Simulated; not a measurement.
Born–Oppenheimer molecular dynamics of FH2SSi (5 atoms, charge 0, multiplicity 2). It starts at the highest image of a converged band, a first-order saddle point between two minima.

All numbers below come from UKS PBE0-D4/def2-SVP.

| Property | Result |
| --- | --- |
| ensemble | NVE (velocity Verlet) |
| time step | 0.5 fs |
| steps asked | 200 |
| starting velocities drawn for | 300 K |
| seed | 12152 |

First frame:

```xyz
5
Properties=species:S:1:pos:R:3
F -0.426 -0.182 1.719
Si 0.053 -0.279 0.173
S -0.522 1.222 -1.130
H -0.031 -1.709 -0.224
H 0.976 0.875 -0.580
```

Problem. What does the run give?

Solution. The run went to its last step.

- steps done: 200
- time covered: 100 fs
- mean temperature over the second half: 1515 K
- spread of the potential energy over the second half: 47.1 meV per atom
- mean potential energy of the second half above the start: -94.3 meV per atom

The conserved energy stayed within 0.45 meV per atom of its start (net change 0.0074 meV per atom), so the integration is sound. The system heated up, since it started high on the potential surface and ran downhill. A run of 0.1 ps of so small a system gives no equilibrium averages.

Problem. What happens to the structure?

Solution. The step under study would form S3–H5 and break Si2–H5. These pairs go: S3–H5 1.63 → 1.47 Å, Si2–H5 1.66 → 2.79 Å. In the last frame they stand as after the step (other bonds may differ from the relaxed reactants and products). It ends as one piece, FH2SSi. Pairs count as bonded within 1.25 times the sum of covalent radii (0.12 Å more for H–H). This is one draw of velocities; another would differ in detail.

Problem. How do temperature and energy run in time?

Solution. 
```tsv
time (fs)	T (K)	potential energy less start (eV)	conserved less start (meV/atom)
0.0	300	0.000	0.00
3.0	223	0.030	0.04
6.0	172	0.050	0.03
9.0	128	0.067	0.03
12.0	57	0.094	0.04
15.0	41	0.100	0.03
18.0	85	0.084	0.05
21.0	283	0.007	0.06
24.0	761	-0.178	0.08
27.0	1475	-0.456	-0.07
30.0	2247	-0.756	-0.23
33.0	2167	-0.724	-0.11
36.0	1732	-0.555	0.05
39.0	1977	-0.652	-0.38
42.0	1105	-0.311	0.32
45.0	1207	-0.353	-0.29
48.0	705	-0.156	0.13
51.0	1049	-0.291	-0.15
54.0	1050	-0.290	0.17
57.0	1485	-0.461	-0.30
60.0	1279	-0.379	0.10
63.0	1930	-0.632	-0.06
66.0	2450	-0.835	-0.28
69.0	2348	-0.795	-0.23
72.0	1883	-0.614	-0.04
75.0	1386	-0.421	0.05
78.0	1294	-0.387	-0.36
81.0	608	-0.119	0.14
84.0	716	-0.162	-0.13
87.0	537	-0.091	0.16
90.0	1430	-0.440	-0.33
93.0	1653	-0.524	0.26
96.0	2550	-0.874	-0.38
99.0	2098	-0.697	0.04
```

Time of the run: 13 min on 1 thread of Arm Neoverse N1, on a shared host, peak memory 0.14 GiB.
